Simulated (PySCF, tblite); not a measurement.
# C₃H₆O₂: deprotonation, part 2 of 3

tblite 0.8.0 and PySCF 2.14.0. Atoms count from 0. Earlier steps stand in the parts before.

## (10) Harmonic vibrations (C3H5O2−, C=C([O-])OC, multiplicity 1): PBE0-D3(BJ)/ma-def2-SVP

What the job is given:

```
{"job": {"xc": "PBE0", "basis": "ma-def2-SVP", "d3": "d3bj", "grid": 2, "kind": "hessian"}, "charge": -1, "multiplicity": 1}
C      1.877469     0.261538     0.144082
O      0.588526     0.199900     0.653287
C     -0.473359     0.033378    -0.298577
C     -1.694323    -0.166524     0.319135
O     -0.168739     0.095836    -1.504742
H      1.861314     0.526544    -0.927388
H      2.453636     1.019299     0.707579
H      2.406644    -0.710617     0.247409
H     -2.587846    -0.282375    -0.296416
H     -1.772664    -0.191401     1.407178
```

What it wrote:

```text
coarse grid: 8536 points
cycle   1  E = -267.0747005261  dE =  5.832e-01  |g| = 8.859e-01  |ddm| = 3.493e+00
cycle   2  E = -266.6879077963  dE =  3.868e-01  |g| = 1.617e+00  |ddm| = 1.224e+01
cycle   3  E = -267.2306156905  dE = -5.427e-01  |g| = 2.832e-01  |ddm| = 1.165e+01
cycle   4  E = -267.2475264114  dE = -1.691e-02  |g| = 8.790e-02  |ddm| = 4.451e-01
cycle   5  E = -267.2490953140  dE = -1.569e-03  |g| = 2.012e-02  |ddm| = 1.267e-01
cycle   6  E = -267.2491655922  dE = -7.028e-05  |g| = 7.928e-03  |ddm| = 2.723e-02
cycle   7  E = -267.2491785458  dE = -1.295e-05  |g| = 1.743e-03  |ddm| = 1.239e-02
cycle   8  E = -267.2491793361  dE = -7.903e-07  |g| = 4.541e-04  |ddm| = 3.894e-03
final grid: 82904 points
cycle   9  E = -267.2988486435  dE = -5.228e-06  |g| = 1.166e-02  |ddm| = 3.595e-02
cycle  10  E = -267.2988018744  dE =  4.677e-05  |g| = 1.925e-02  |ddm| = 3.128e-02
cycle  11  E = -267.2988747836  dE = -7.291e-05  |g| = 2.184e-03  |ddm| = 2.317e-02
cycle  12  E = -267.2988758289  dE = -1.045e-06  |g| = 2.850e-04  |ddm| = 2.878e-03
cycle  13  E = -267.2988758436  dE = -1.471e-08  |g| = 1.208e-04  |ddm| = 4.851e-04
cycle  14  E = -267.2988758466  dE = -2.997e-09  |g| = 2.624e-05  |ddm| = 1.801e-04
cycle  15  E = -267.2988758467  dE = -1.344e-10  |g| = 1.065e-05  |ddm| = 4.155e-05
cycle  16  E = -267.2988758467  dE = -2.933e-11  |g| = 6.986e-07  |ddm| = 1.642e-05
converged SCF energy = -267.2988758467

mode    cm-1
  1     -51.9
  2      93.8
  3     332.1
  4     458.1
  5     465.2
  6     600.6
  7     651.7
  8     743.5
  9     751.8
 10    1014.7
 11    1162.9
 12    1173.8
 13    1194.0
 14    1237.8
 15    1390.8
 16    1436.4
 17    1471.0
 18    1482.0
 19    1728.2
 20    2957.4
 21    3033.4
 22    3101.4
 23    3170.7
 24    3277.5
ZPE 197.267  H(298)-E 215.274  G(298)-E 121.421 kJ/mol  S 314.78 J/(mol K)
```

Run time: 2.9 min. Hardware: 1 thread of Arm Neoverse V2, shared host; peak memory 1.6 GiB.

Zero-point energy 197.27 kJ/mol (xTB gave 191.17). The log holds an imaginary mode, so this geometry is no minimum and the value is not that of one.

## (11) Relaxing the molecule at PBE0-D3(BJ)/ma-def2-SVP

This step treats C3H5O2−, `C=C([O-])OC`.

What the job is given:

```
{"job": {"xc": "PBE0", "basis": "ma-def2-SVP", "d3": "d3bj", "grid": 1, "kind": "geom"}, "charge": -1, "multiplicity": 1}
C      1.875012     0.251806     0.141333
O      0.585059     0.225861     0.652918
C     -0.472470     0.033907    -0.297327
C     -1.692428    -0.176139     0.319767
O     -0.165590     0.089224    -1.503411
H      1.878991     0.637503    -0.900257
H      2.498331     0.905314     0.794238
H      2.341691    -0.767414     0.128029
H     -2.583936    -0.304190    -0.296469
H     -1.772832    -0.192783     1.407877
```

What it wrote:

```text
step   0  E = -267.29878931  max force = 0.005025
step   1  E = -267.29640356  max force = 0.021391
step   2  E = -267.29832926  max force = 0.008412
step   3  E = -267.29874421  max force = 0.004739
step   4  E = -267.29867765  max force = 0.003516
step   5  E = -267.29885680  max force = 0.001422
step   6  E = -267.29888693  max force = 0.000508
step   7  E = -267.29889409  max force = 0.000280
optimisation converged
```

It took 29 s on 1 thread of Arm Neoverse V2, shared host.

Along the way: (the energy doesn't fall at every step)

```csv
step,energy from step 0 (eV),largest force component (eV/Å)
0,0.0000,0.2584
1,0.0649,1.1000
2,0.0125,0.4326
3,0.0012,0.2437
4,0.0030,0.1808
5,-0.0018,0.0731
6,-0.0027,0.0261
7,-0.0029,0.0144
```

Distances of close pairs at the start and the end, largest changes first:

```csv
bond,before (Å),after (Å),change (Å)
C0–H6,1.114,1.105,-0.009
C0–H7,1.121,1.112,-0.009
C0–H5,1.111,1.104,-0.007
C0–O1,1.388,1.387,-0.001
C2–C3,1.383,1.383,-0.000
O1–C2,1.435,1.435,+0.000
C3–H9,1.091,1.091,-0.000
C2–O4,1.246,1.246,-0.000
```

The final coordinates are the input of the step that follows.

```csv
at the end point,value
point group (found at 0.08 Å tolerance),C1
"rotational constants (GHz, main isotopes)","10.450, 4.418, 3.175"
```

## (12) Harmonic vibrations (C3H5O2−, C=C([O-])OC, multiplicity 1): PBE0-D3(BJ)/ma-def2-SVP

What the job is given:

```
{"job": {"xc": "PBE0", "basis": "ma-def2-SVP", "d3": "d3bj", "grid": 2, "kind": "hessian"}, "charge": -1, "multiplicity": 1}
C      1.871717     0.285537     0.124767
O      0.586297     0.244827     0.645168
C     -0.474737     0.012703    -0.292515
C     -1.684176    -0.207660     0.340871
O     -0.179698     0.047658    -1.502304
H      1.861412     0.604984    -0.931437
H      2.472669     0.992633     0.724650
H      2.370522    -0.707047     0.170743
H     -2.579350    -0.365255    -0.263079
H     -1.753164    -0.205794     1.429794
```

What it wrote:

```text
coarse grid: 8536 points
cycle   1  E = -267.0745050191  dE =  5.836e-01  |g| = 8.863e-01  |ddm| = 3.493e+00
cycle   2  E = -266.6822188658  dE =  3.923e-01  |g| = 1.623e+00  |ddm| = 1.256e+01
cycle   3  E = -267.2304544293  dE = -5.482e-01  |g| = 2.845e-01  |ddm| = 1.198e+01
cycle   4  E = -267.2475260002  dE = -1.707e-02  |g| = 8.903e-02  |ddm| = 4.476e-01
cycle   5  E = -267.2491407770  dE = -1.615e-03  |g| = 2.013e-02  |ddm| = 1.291e-01
cycle   6  E = -267.2492109420  dE = -7.016e-05  |g| = 8.018e-03  |ddm| = 2.771e-02
cycle   7  E = -267.2492241760  dE = -1.323e-05  |g| = 1.756e-03  |ddm| = 1.262e-02
cycle   8  E = -267.2492249769  dE = -8.009e-07  |g| = 4.650e-04  |ddm| = 3.957e-03
final grid: 82904 points
cycle   9  E = -267.2989003769  dE = -4.826e-06  |g| = 1.161e-02  |ddm| = 3.971e-02
cycle  10  E = -267.2988542315  dE =  4.615e-05  |g| = 1.914e-02  |ddm| = 3.115e-02
cycle  11  E = -267.2989263576  dE = -7.213e-05  |g| = 2.182e-03  |ddm| = 2.282e-02
cycle  12  E = -267.2989274032  dE = -1.046e-06  |g| = 2.840e-04  |ddm| = 2.881e-03
cycle  13  E = -267.2989274179  dE = -1.472e-08  |g| = 1.178e-04  |ddm| = 4.844e-04
cycle  14  E = -267.2989274207  dE = -2.828e-09  |g| = 2.608e-05  |ddm| = 1.763e-04
cycle  15  E = -267.2989274209  dE = -1.362e-10  |g| = 1.033e-05  |ddm| = 3.950e-05
cycle  16  E = -267.2989274209  dE = -2.603e-11  |g| = 6.932e-07  |ddm| = 1.570e-05
converged SCF energy = -267.2989274209

mode    cm-1
  1     -56.1
  2      87.8
  3     328.8
  4     458.8
  5     463.8
  6     600.8
  7     650.4
  8     744.4
  9     755.2
 10    1014.6
 11    1164.6
 12    1173.6
 13    1192.6
 14    1238.7
 15    1392.4
 16    1435.6
 17    1468.3
 18    1483.8
 19    1727.6
 20    2957.7
 21    3044.1
 22    3106.8
 23    3170.4
 24    3277.0
ZPE 197.348  H(298)-E 215.371  G(298)-E 121.514 kJ/mol  S 314.80 J/(mol K)
```

Run time: 2.9 min. Hardware: 1 thread of Arm Neoverse V2, shared host; peak memory 1.6 GiB.

Zero-point energy 197.35 kJ/mol (xTB gave 191.17). The log holds an imaginary mode, so this geometry is no minimum and the value is not that of one.

## (13) Single point (C3H5O2−, C=C([O-])OC, multiplicity 1): wB97X-D3(BJ)/ma-def2-TZVP

Geometry: PBE0-D3(BJ)/ma-def2-SVP.

The job, as its differences from that of step 12:

```diff
@@ -1,2 +1,2 @@
-{"job": {"xc": "PBE0", "basis": "ma-def2-SVP", "d3": "d3bj", "grid": 2, "kind": "hessian"}, "charge": -1, "multiplicity": 1}
+{"job": {"kind": "sp", "xc": "wB97X", "basis": "ma-def2-TZVP", "d3": "d3bj", "grid": 2}, "charge": -1, "multiplicity": 1}
 C      1.871717     0.285537     0.124767
```

What it wrote:

```text
coarse grid: 8536 points
cycle   1  E = -267.7900937578  dE =  6.961e-01  |g| = 9.592e-01  |ddm| = 2.287e+00
cycle   2  E = -267.7477636672  dE =  4.233e-02  |g| = 1.160e+00  |ddm| = 2.264e+00
cycle   3  E = -267.9717722459  dE = -2.240e-01  |g| = 1.219e-01  |ddm| = 1.399e+00
cycle   4  E = -267.9743724431  dE = -2.600e-03  |g| = 5.515e-02  |ddm| = 1.127e-01
cycle   5  E = -267.9749775239  dE = -6.051e-04  |g| = 1.350e-02  |ddm| = 6.545e-02
cycle   6  E = -267.9750294032  dE = -5.188e-05  |g| = 5.415e-03  |ddm| = 2.247e-02
cycle   7  E = -267.9750433562  dE = -1.395e-05  |g| = 1.558e-03  |ddm| = 1.326e-02
cycle   8  E = -267.9750464682  dE = -3.112e-06  |g| = 6.092e-04  |ddm| = 9.094e-03
final grid: 82904 points
cycle   9  E = -267.9712102967  dE = -3.682e-05  |g| = 6.263e-03  |ddm| = 4.018e-02
cycle  10  E = -267.9712091656  dE =  1.131e-06  |g| = 6.857e-03  |ddm| = 6.499e-03
cycle  11  E = -267.9712165899  dE = -7.424e-06  |g| = 4.317e-04  |ddm| = 4.026e-03
cycle  12  E = -267.9712166291  dE = -3.926e-08  |g| = 2.844e-04  |ddm| = 6.011e-04
cycle  13  E = -267.9712166466  dE = -1.743e-08  |g| = 8.009e-05  |ddm| = 4.922e-04
cycle  14  E = -267.9712166487  dE = -2.139e-09  |g| = 3.007e-05  |ddm| = 2.064e-04
converged SCF energy = -267.9712166487
```

Wall time 9.9 s (1 thread of Arm Neoverse V2, shared host); peak memory 0.65 GiB.

## (14) Geometry optimisation with GFN2-xTB

This step treats C₃H₅O₂−, `[CH2-]OC(C)=O`.

What the job is given:

```
{"job": {"kind": "relax", "xc": "GFN2-xTB", "basis": "xTB"}, "charge": -1, "multiplicity": 1}
C      1.835900     0.304700     0.121900
O      0.452600     0.251500     0.512700
C     -0.392800    -0.216800    -0.371200
C     -1.813600    -0.192300     0.139000
O     -0.086600    -0.557300    -1.470200
H      2.367600     0.700600     0.976100
H      2.195000    -0.679800    -0.159800
H     -2.454900    -0.745900    -0.521600
H     -2.155100     0.825100     0.245500
H     -1.855100    -0.653900     1.169000
```

What it wrote:

```text
step      E/eV     max force
  0    -468.69158    3.991
  1    -468.74655    3.842
  2    -468.85264    0.775
  3    -468.86935    0.504
  4    -468.88490    0.584
  5    -468.90853    0.508
  6    -468.91822    0.384
  7    -468.93454    0.370
  8    -468.94576    0.464
  9    -468.96025    0.447
 10    -468.97073    0.311
 11    -468.97816    0.252
 12    -468.98541    0.256
 13    -468.99304    0.302
 14    -468.99989    0.342
 15    -469.00667    0.397
 16    -469.01410    0.400
 17    -469.02155    0.292
 18    -469.02752    0.226
 19    -469.03189    0.196
 20    -469.03606    0.246
 21    -469.04041    0.251
 22    -469.04418    0.161
 23    -469.04670    0.142
 24    -469.04825    0.125
 25    -469.04957    0.152
 26    -469.05118    0.157
 27    -469.05325    0.144
 28    -469.05658    0.123
 29    -469.05850    0.137
 30    -469.06046    0.118
 31    -469.06169    0.084
 32    -469.06261    0.075
 33    -469.06339    0.068
 34    -469.06416    0.075
 35    -469.06467    0.054
 36    -469.06492    0.044
 37    -469.06509    0.037
 38    -469.06524    0.036
 39    -469.06537    0.035
 40    -469.06546    0.027
 41    -469.06553    0.025
 42    -469.06561    0.026
 43    -469.06568    0.026
 44    -469.06576    0.027
 45    -469.06585    0.028
 46    -469.06592    0.023
 47    -469.06597    0.019
 48    -469.06600    0.016
 49    -469.06601    0.014
 50    -469.06603    0.012
 51    -469.06604    0.007
 52    -469.02903    0.856
 53    -469.05399    0.459
 54    -469.06374    0.275
 55    -469.06471    0.150
 56    -469.06522    0.069
 57    -469.06527    0.048
 58    -469.06531    0.023
 59    -469.06534    0.012
 60    -469.06535    0.012
 61    -469.06536    0.007
```

Relaxation path: (not every step is listed) (the energy doesn't fall at every step)

```csv
step,energy from step 0 (eV),largest force (eV/Å)
0,0.0000,3.9908
1,-0.0550,3.8417
2,-0.1611,0.7750
3,-0.1778,0.5035
4,-0.1933,0.5843
5,-0.2169,0.5078
6,-0.2266,0.3845
7,-0.2430,0.3701
8,-0.2542,0.4644
12,-0.2938,0.2565
16,-0.3225,0.4003
20,-0.3445,0.2463
24,-0.3567,0.1252
28,-0.3650,0.1230
32,-0.3710,0.0755
36,-0.3733,0.0443
40,-0.3739,0.0267
44,-0.3742,0.0272
48,-0.3744,0.0157
52,-0.3374,0.8556
56,-0.3736,0.0689
57,-0.3737,0.0480
58,-0.3737,0.0231
59,-0.3738,0.0124
60,-0.3738,0.0119
61,-0.3738,0.0066
```

Close pairs (by a distance rule), those that changed most:

```csv
bond,before (Å),after (Å),change (Å)
C2–O4,1.191,1.241,+0.051
C3–H9,1.129,1.091,-0.038
C2–C3,1.510,1.542,+0.032
C0–H5,1.081,1.110,+0.029
C0–H6,1.085,1.104,+0.019
O1–C2,1.310,1.293,-0.016
C3–H7,1.074,1.088,+0.013
C3–H8,1.078,1.089,+0.010
```

The end geometry stands in the next job.

## (15) Vibrational analysis with GFN2-xTB

What the job is given:

```
{"job": {"kind": "ir", "xc": "GFN2-xTB", "basis": "xTB"}, "charge": -1, "multiplicity": 1}
C      1.848642     0.506746     0.207473
O      0.452689     0.291754     0.474193
C     -0.358487    -0.324220    -0.322739
C     -1.815787    -0.162997     0.154961
O     -0.099030    -0.969021    -1.351195
H      2.345386     0.332485     1.184544
H      2.207937    -0.260767    -0.500174
H     -2.490508    -0.475558    -0.638853
H     -2.010374     0.874910     0.420231
H     -1.992179    -0.783037     1.035451
```

What it wrote:

```text
mode    cm-1     km/mol
  1     -60.7      0.19
  2     193.8      4.66
  3     238.7     11.80
  4     306.2     16.94
  5     395.7      2.36
  6     522.1     12.39
  7     608.1     20.08
  8     816.3    198.54
  9     883.6    191.04
 10     972.1     21.23
 11     999.6     51.24
 12    1073.4      0.34
 13    1195.4     41.10
 14    1240.6     27.69
 15    1349.2      0.41
 16    1467.4    106.58
 17    1483.6      0.94
 18    1490.7      2.36
 19    1686.7    604.04
 20    2722.4    561.53
 21    2801.5    282.20
 22    2965.0     78.00
 23    3000.9     51.68
 24    3024.7     59.25
ZPE 188.403  H(298)-E 206.907  G(298)-E 112.373 kJ/mol  S 317.07 J/(mol K)
```

The strongest bands and the atoms that carry them (share of the mass-weighted mode):

```csv
cm⁻¹,km/mol,atoms
816,198.5,"C0 41 %, O1 29 %"
884,191.0,"O4 24 %, O1 23 %, C3 20 %, H5 11 %"
1467,106.6,"H6 46 %, H5 43 %"
1687,604.0,"C2 66 %, O4 25 %"
2722,561.5,H5 93 %
2802,282.2,H6 93 %
2965,78.0,H9 90 %
3025,59.2,H7 92 %
```

## (16) Geometry optimisation at PBE0-D3(BJ)/ma-def2-SVP

This step treats C₃H₅O₂−, `[CH2-]OC(C)=O`.

The job, as its differences from that of step 15:

```diff
@@ -1,2 +1,2 @@
-{"job": {"kind": "ir", "xc": "GFN2-xTB", "basis": "xTB"}, "charge": -1, "multiplicity": 1}
+{"job": {"xc": "PBE0", "basis": "ma-def2-SVP", "d3": "d3bj", "grid": 1, "kind": "geom"}, "charge": -1, "multiplicity": 1}
 C      1.848642     0.506746     0.207473
```

What it wrote:

```text
step   0  E = -267.25048822  max force = 0.018081
step   1  E = -267.25198667  max force = 0.008290
step   2  E = -267.25211564  max force = 0.003021
step   3  E = -267.25215311  max force = 0.002583
step   4  E = -267.25219382  max force = 0.001430
step   5  E = -267.25220276  max force = 0.000278
optimisation converged
```

Run time: 22 s. Hardware: 1 thread of Arm Neoverse V2, shared host.

Relaxation path:

```csv
step,energy from step 0 (eV),largest force component (eV/Å)
0,0.0000,0.9298
1,-0.0408,0.4263
2,-0.0443,0.1553
3,-0.0453,0.1328
4,-0.0464,0.0735
5,-0.0467,0.0143
```

Close pairs (by a distance rule), those that changed most:

```csv
bond,before (Å),after (Å),change (Å)
C2–C3,1.542,1.518,-0.024
C0–O1,1.437,1.459,+0.022
C3–H8,1.089,1.102,+0.013
C2–O4,1.241,1.229,-0.012
C3–H9,1.091,1.103,+0.012
C3–H7,1.088,1.098,+0.011
C0–H6,1.104,1.107,+0.003
O1–C2,1.293,1.296,+0.003
```

The final coordinates are the input of the step that follows.

```csv
at the end point,value
point group (found at 0.08 Å tolerance),C1
"rotational constants (GHz, main isotopes)","10.273, 4.244, 3.081"
```

(Part 2 of 3 ends here.)
